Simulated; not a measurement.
`C/C=C\OC` + `[Li][OH]` → `[Li][O]C` + `C/C=C/O`  (substitution at a C–O bond)

Program: an electronic-structure code. Geometries: PBE0-D4/def2-TZVP. ΔE: electronic, gas phase. CCSD(T)/CBS is the MP2 limit (def2-TZVPP, def2-QZVPP) plus CCSD(T) − MP2 in def2-TZVPP, frozen cores. Double bonds are as drawn, so ΔE can hold a change between cis and trans. DFT in def2-TZVPP. For Li outer-core shells are correlated without core-valence functions, which leaves a few kJ/mol of doubt a bond. Each species was taken in one conformer, which may not be the lowest.

| species | BLYP energy (Eh) |
| --- | --- |
| `C/C=C\OC` | -232.42385 |
| `[Li][OH]` | -83.40347 |
| `[Li][O]C` | -122.69049 |
| `C/C=C/O` | -193.13547 |

(1) Work out ΔE.

Largest T1 diagnostic among the species: 0.013.

Results:

(1) ΔE = (-122.69049) + (-193.13547) − (-232.42385) − (-83.40347) = 0.00136 Eh = +3.6 kJ/mol. CCSD(T)/CBS gives +12.1 kJ/mol.

At CCSD(T), def2-SVP lies −19.6 kJ/mol from the extrapolated value and def2-TZVPP −2.8 kJ/mol. The D4 term adds +3.4 kJ/mol with B3LYP and +2.1 kJ/mol with PBE0; it sums over pairs of atoms, weighted by their polarisabilities, and B3LYP, whose exchange is more repulsive, gets the larger term. Leaving LDA and LC-ωPBE aside and taking each functional with its dispersion term where it has one, the values, not all of them listed here, spread over 4.8 kJ/mol, from PBE-D4 to CAM-B3LYP-D4. LDA lies +3.2 kJ/mol from PBE without D4.

B3LYP here is the variant with VWN-RPA as its local correlation; programs differ in this.

Wall-clock times of runs on species here (3 to 13 atoms): LC-wPBE/def2-TZVPP single point (3 runs), 0.71 to 1.8 s each; CAM-B3LYP-D4/def2-TZVPP single point (4 runs), 0.8 to 2.2 s each; MP2/def2-QZVPP single point (2 runs), 8 to 16 s each; PBE0-D4/def2-TZVP vibrational analysis (4 runs), 5.5 to 83 s each. They ran on 2 to 4 threads of various AMD EPYC and Intel Xeon processors (where recorded). Some hosts were shared, so the times are rough. The program was a development build.
